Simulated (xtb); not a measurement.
NO, charge +1, singlet, geometry from GFN2-xTB of the parent state (a state made from the parent by changing its charge); xtb 6.7.1 with GFN2-xTB.

Input for xtb:
```
$ xtb mol.xyz --gfn 2 --chrg 1 --uhf 0 --json

# file mol.xyz
2

N     -0.00000000    -0.00000000    -0.61623737
O      0.00000000     0.00000000     0.53920770
```

What the program printed (banner, timings and long lists left out):

```
   ID    Z sym.   atoms
    1    7 N      1
    2    8 O      2

           -------------------------------------------------
          |                Calculation Setup                |
           -------------------------------------------------

           -------------------------------------------------
          |                 G F N 2 - x T B                 |
           -------------------------------------------------

          ...................................................
          :                      SETUP                      :
          :.................................................:
          :  # basis functions                   8          :
          :  # atomic orbitals                   8          :
          :  # shells                            4          :
          :  # electrons                        10          :
          :  max. iterations                   250          :
          :  Hamiltonian                  GFN2-xTB          :
          :  restarted?                      false          :
          :  GBSA solvation                  false          :
          :  PC potential                    false          :
          :  electronic temp.          300.0000000     K    :
          :  accuracy                    1.0000000          :
          :  -> integral cutoff          0.2500000E+02      :
          :  -> integral neglect         0.1000000E-07      :
          :  -> SCF convergence          0.1000000E-05 Eh   :
          :  -> wf. convergence          0.1000000E-03 e    :
          :  Broyden damping             0.4000000          :
          :  net charge                          1          :
          :  unpaired electrons                  0          :
          ...................................................

 iter      E             dE          RMSdq      gap      omega  full diag
   1     -6.2700907 -0.627009E+01  0.113E+01    4.63       0.0  T
   2     -6.2919353 -0.218446E-01  0.548E+00    4.55       1.0  T
   3     -6.2953781 -0.344280E-02  0.340E+00    4.16       1.0  T
   4     -6.2980277 -0.264959E-02  0.330E-01    4.00       1.0  T
   5     -6.2980302 -0.247538E-05  0.642E-02    4.03       1.1  T
   6     -6.2980304 -0.190799E-06  0.173E-02    4.02       4.1  T
   7     -6.2980304 -0.228570E-07  0.127E-03    4.02      55.5  T
   8     -6.2980304 -0.157691E-08  0.400E-05    4.02    1766.5  T
   9     -6.2980304 -0.266454E-13  0.800E-06    4.02    8838.1  T

   *** convergence criteria satisfied after 9 iterations ***

         :::::::::::::::::::::::::::::::::::::::::::::::::::::
         ::                     SUMMARY                     ::
         :::::::::::::::::::::::::::::::::::::::::::::::::::::
         :: total energy              -6.268670829167 Eh    ::
         :: gradient norm              0.307632345270 Eh/a0 ::
         :: HOMO-LUMO gap              4.024678046603 eV    ::
         ::.................................................::
         :: SCC energy                -6.298030376091 Eh    ::
         :: -> isotropic ES            0.211751029623 Eh    ::
         :: -> anisotropic ES         -0.013260670627 Eh    ::
         :: -> anisotropic XC          0.017781079661 Eh    ::
         :: -> dispersion             -0.000147106430 Eh    ::
         :: repulsion energy           0.029359546924 Eh    ::
         :: add. restraining           0.000000000000 Eh    ::
         :: total charge               1.000000000000 e     ::
         :::::::::::::::::::::::::::::::::::::::::::::::::::::

           -------------------------------------------------
          |                Property Printout                |
           -------------------------------------------------

    * Orbital Energies and Occupations

         #    Occupation            Energy/Eh            Energy/eV
      -------------------------------------------------------------
         1        2.0000           -1.2137383             -33.0275
         2        2.0000           -1.0577401             -28.7826
         3        2.0000           -1.0346411             -28.1540
         4        2.0000           -1.0346411             -28.1540
         5        2.0000           -0.9061074             -24.6564 (HOMO)
         6                         -0.7582032             -20.6318 (LUMO)
         7                         -0.7582032             -20.6318
         8                          0.0255628               0.6956
      -------------------------------------------------------------
                  HL-Gap            0.1479042 Eh            4.0247 eV
             Fermi-level           -0.8321553 Eh          -22.6441 eV

     #   Z          covCN         q      C6AA      α(0)
     1   7 N        0.923     0.632    12.584     5.126
     2   8 O        0.923     0.368    10.970     4.442

 Mol. C6AA /au·bohr⁶  :         46.985559
 Mol. C8AA /au·bohr⁸  :        993.393450
 Mol. α(0) /au        :          9.567661

Wiberg/Mayer (AO) data.
largest (>0.10) Wiberg bond orders for each atom

 ---------------------------------------------------------------------------
     #   Z sym  total        # sym  WBO       # sym  WBO       # sym  WBO
 ---------------------------------------------------------------------------
     1   7 N    2.866 --     2 O    2.866
     2   8 O    2.866 --     1 N    2.866
 ---------------------------------------------------------------------------

Topologies differ in total number of bonds
Writing topology from bond orders to xtbtopo.mol

molecular dipole:
                 x           y           z       tot (Debye)
 q only:        0.000       0.000      -0.360
   full:        0.000       0.000      -0.119       0.303
molecular quadrupole (traceless):
                xx          xy          yy          xz          yz          zz
 q only:       -0.620       0.000      -0.620       0.000       0.000       1.239
  q+dip:       -0.438       0.000      -0.438       0.000      -0.000       0.876
   full:        0.221      -0.000       0.221       0.000      -0.000      -0.442

           -------------------------------------------------
          | TOTAL ENERGY               -6.268670829167 Eh   |
          | GRADIENT NORM               0.307632345270 Eh/α |
          | HOMO-LUMO GAP               4.024678046603 eV   |
           -------------------------------------------------

normal termination of xtb
```
